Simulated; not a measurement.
**C2H2F2O: geometry optimisation, by script**

What geometry does C2H2F2O take? Wanted for C2H2F2O: a geometry optimisation. SMILES: OC=C(F)F.

Computed with an electronic-structure code, driven from Python. Level of theory: PBE0/6-31G*.

### 1 The structure

Bond lengths: O1–C2 1.316 Å, C2–C3 1.323 Å, C3–F4 1.286 Å, C3–F5 1.384 Å, O1–H6 1.032 Å, C2–H7 1.102 Å. Angles: O1–C2–C3 121.5°, O1–C2–H7 116.4°, C3–C2–H7 122.1°, C2–O1–H6 109.4°, C2–C3–F4 125.6°, C2–C3–F5 118.7°, F4–C3–F5 115.7°.

Input file c2h2f2o.xyz:

```xyz
7

O    -1.34760    0.37050    0.23960
C    -0.03510    0.30830    0.17610
C     0.58190   -0.70410   -0.41130
F     0.00520   -1.70390   -0.97930
F     1.96600   -0.72710   -0.41490
H    -1.62740    1.25400    0.69310
H     0.51820    1.13430    0.65110
```

### 2 The code

run_opt.py reads:

```python
'''Geometry optimisation of C2H2F2O.'''

import itertools

import dft as az
from ase.data import atomic_numbers, covalent_radii
import numpy as np
import pandas as pd

params = {
    'basis': '6-31G*',
    'xc': 'pbe0',
}

mol = az.Crystal.molecule_from_extxyz('c2h2f2o.xyz')

setup = (
    mol.calculation()
    .basis(gaussian=params['basis'])
    .functional(params['xc'])
)
symbols = [site.symbol for site in mol.cartesian_sites]
start = np.array([site.position_ang for site in mol.cartesian_sites], dtype=float)
def progress(event):
    if event['event'] == 'relax_step':
        row = event['data']
        print(f'step {row["step"]:3d}  E = {row["lagrangian_ev"]:.6f} eV  largest force component {row["allowed_force_max_ev_ang"]:.4f} eV/A')


report = setup.relax(force_tolerance=0.01).session().plan().execute(on_event=progress).report
end = np.array(report['positions_ang'])

print('reference energy %16.6f eV' % report['reference_energy_ev'])
print('total energy     %16.6f eV' % report['free_energy_ev'])
print('occupied orbitals outside the frozen core (up, down):', report['n_occupied'], ' frozen:', report['n_frozen'], ' virtual:', report['n_virtual'])

# pairs closer than 1.2 times the sum of covalent radii, before or after
radius = [covalent_radii[atomic_numbers[s]] for s in symbols]
span = lambda where, i, j: np.linalg.norm(where[i] - where[j])
bonded = [(i, j) for i, j in itertools.combinations(range(len(symbols)), 2) if min(span(start, i, j), span(end, i, j)) < 1.2 * (radius[i] + radius[j])]
print('pair        before    after (A)')
for i, j in bonded:
    print(f'{symbols[i]}{i}-{symbols[j]}{j}'.ljust(10), f'{span(start, i, j):8.4f} {span(end, i, j):8.4f}')
for first, second in list(itertools.combinations(bonded, 2)):
    shared = set(first) & set(second)
    if shared and symbols[(j := shared.pop())] != 'H':
        i, k = sorted((set(first) | set(second)) - {j})
        u, v = end[i] - end[j], end[k] - end[j]
        angle = np.degrees(np.arccos(np.clip(u @ v / np.linalg.norm(u) / np.linalg.norm(v), -1, 1)))
        print(f'final angle {symbols[i]}{i}-{symbols[j]}{j}-{symbols[k]}{k}: {angle:.2f} deg')

charges = report['charge_distribution']
table = pd.DataFrame({'atom': symbols, 'mulliken': charges['mulliken_charges_e'], 'lowdin': charges['lowdin_charges_e']})
print(table.round(3).to_string())
print('dipole (e A):', np.round(charges['dipole_moment_e_ang'], 4) + 0.0)
with open('c2h2f2o_opt.xyz', 'w') as handle:
    handle.write(f'{len(symbols)}\nrelaxed C2H2F2O\n')
    handle.writelines(f'{s:2s} {x:11.6f} {y:11.6f} {z:11.6f}\n' for s, (x, y, z) in zip(symbols, end))
```

### 3 The calls as engine input

The package turns the script's settings into the engine's input:

```yaml
crystal:
  periodic: [false, false, false]
  atoms:
    - { symbol: O, position_ang: [-1.3476, 0.3705, 0.2396] }
    - { symbol: C, position_ang: [-0.0351, 0.3083, 0.1761] }
    - { symbol: C, position_ang: [0.5819, -0.7041, -0.4113] }
    - { symbol: F, position_ang: [0.0052, -1.7039, -0.9793] }
    - { symbol: F, position_ang: [1.966, -0.7271, -0.4149] }
    - { symbol: H, position_ang: [-1.6274, 1.254, 0.6931] }
    - { symbol: H, position_ang: [0.5182, 1.1343, 0.6511] }
basis:
  gaussian:
    orbitals: "6-31G*"
hamiltonian:
  xc: pbe0
relax:
  f_tol: 0.01
```

### 4 Launch

Launch:

```console
> python run_opt.py
```

The log of the run:

```text
step   1  E = -9575.512383 eV  largest force component 3.3842 eV/A
step   2  E = -9575.765769 eV  largest force component 1.3850 eV/A
step   3  E = -9575.811793 eV  largest force component 0.2722 eV/A
step   4  E = -9575.814513 eV  largest force component 0.0753 eV/A
step   5  E = -9575.815496 eV  largest force component 0.0582 eV/A
step   6  E = -9575.815812 eV  largest force component 0.0233 eV/A
step   7  E = -9575.816043 eV  largest force component 0.0228 eV/A
step   8  E = -9575.816446 eV  largest force component 0.0503 eV/A
step   9  E = -9575.814853 eV  largest force component 0.7255 eV/A
step  10  E = -9575.817980 eV  largest force component 0.0476 eV/A
step  11  E = -9575.823698 eV  largest force component 0.3242 eV/A
step  12  E = -9575.830569 eV  largest force component 0.0792 eV/A
step  13  E = -9575.831836 eV  largest force component 0.1866 eV/A
step  14  E = -9575.832481 eV  largest force component 0.0607 eV/A
step  15  E = -9575.833101 eV  largest force component 0.0233 eV/A
step  16  E = -9575.833106 eV  largest force component 0.0261 eV/A
step  17  E = -9575.832921 eV  largest force component 0.1381 eV/A
step  18  E = -9575.833147 eV  largest force component 0.0057 eV/A
reference energy     -9575.833159 eV
total energy         -9575.833159 eV
occupied orbitals outside the frozen core (up, down): [20, 20]  frozen: 0  virtual: [59, 59]
pair        before    after (A)
O0-C1        1.3155   1.3666
O0-H5        1.0318   0.9661
C1-C2        1.3231   1.3269
C1-H6        1.1018   1.0867
C2-F3        1.2864   1.3156
C2-F4        1.3843   1.3212
final angle C1-O0-H5: 108.40 deg
final angle O0-C1-C2: 120.76 deg
final angle O0-C1-H6: 119.87 deg
final angle C2-C1-H6: 119.17 deg
final angle C1-C2-F3: 125.22 deg
final angle C1-C2-F4: 123.12 deg
final angle F3-C2-F4: 111.64 deg
  atom  mulliken  lowdin
0    O    -0.604  -0.223
1    C    -0.082  -0.233
2    C     0.560  -0.157
3    F    -0.238   0.089
4    F    -0.251   0.074
5    H     0.430   0.309
6    H     0.185   0.141
dipole (e A): [-0.0514  0.497   0.0333]
```

Run time: 40 s. Hardware: 1 thread of AMD EPYC 7B13 (Zen 3), shared host; peak memory 0.27 GiB.

c2h2f2o_opt.xyz, as written:

```xyz
7
relaxed C2H2F2O
O    -1.344233    0.320228    0.500828
C     0.005807    0.331692    0.288734
C     0.593979   -0.642822   -0.393288
F    -0.029735   -1.640427   -0.981889
F     1.904609   -0.739320   -0.529710
H    -1.689184    1.203744    0.317263
H     0.619957    1.098906    0.752462
```

### 5 Size and end state of the run

From the engine's report, whether the script printed it or not:

```csv
item,value
SCF cycles in all,148
orbitals,79
total energy (eV),-9575.83316
```

### 6 The relaxation, step by step

Relaxation path:

| step | E - E(step 1) (eV) | largest force component (eV/Å) |
| --- | --- | --- |
| 1 | 0.0000 | 3.3842 |
| 2 | -0.2534 | 1.3850 |
| 3 | -0.2994 | 0.2722 |
| 4 | -0.3021 | 0.0753 |
| 5 | -0.3031 | 0.0582 |
| 6 | -0.3034 | 0.0233 |
| 7 | -0.3037 | 0.0228 |
| 8 | -0.3041 | 0.0503 |
| 9 | -0.3025 | 0.7255 |
| 10 | -0.3056 | 0.0476 |
| 11 | -0.3113 | 0.3242 |
| 12 | -0.3182 | 0.0792 |
| 13 | -0.3195 | 0.1866 |
| 14 | -0.3201 | 0.0607 |
| 15 | -0.3207 | 0.0233 |
| 16 | -0.3207 | 0.0261 |
| 17 | -0.3205 | 0.1381 |
| 18 | -0.3208 | 0.0057 |

Step 1 is the start. Steps 9, 17 were tried and not accepted.

Before: Bond lengths: O1–C2 1.316 Å, C2–C3 1.323 Å, C3–F4 1.286 Å, C3–F5 1.384 Å, O1–H6 1.032 Å, C2–H7 1.102 Å. Angles: O1–C2–C3 121.5°, O1–C2–H7 116.4°, C3–C2–H7 122.1°, C2–O1–H6 109.4°, C2–C3–F4 125.6°, C2–C3–F5 118.7°, F4–C3–F5 115.7°.

After: Bond lengths: O1–C2 1.367 Å, C2–C3 1.327 Å, C3–F4 1.316 Å, C3–F5 1.321 Å, O1–H6 0.966 Å, C2–H7 1.087 Å. Angles: O1–C2–C3 120.8°, O1–C2–H7 119.9°, C3–C2–H7 119.2°, C2–O1–H6 108.4°, C2–C3–F4 125.2°, C2–C3–F5 123.1°, F4–C3–F5 111.6°.

### 7 Results

| quantity | value |
| --- | --- |
| total energy | -9575.8332 eV |
| dipole moment | 2.41 D |
| moves of the relaxation | 15 |
| energy gained | 0.321 eV |
| last largest force component | 0.0057 eV/Å |

**Reading.** The relaxation took 15 moves; the largest shift is 0.384 Å, of atom 6 (H). Reading the output:
- The end point is the stationary point reached from this start; no frequency run checks that it is a minimum, and the basis set is modest.
- The Löwdin charges here are taken after orthogonalising the functions within each atom; they differ from plain Löwdin charges, and their signs can be unphysical.
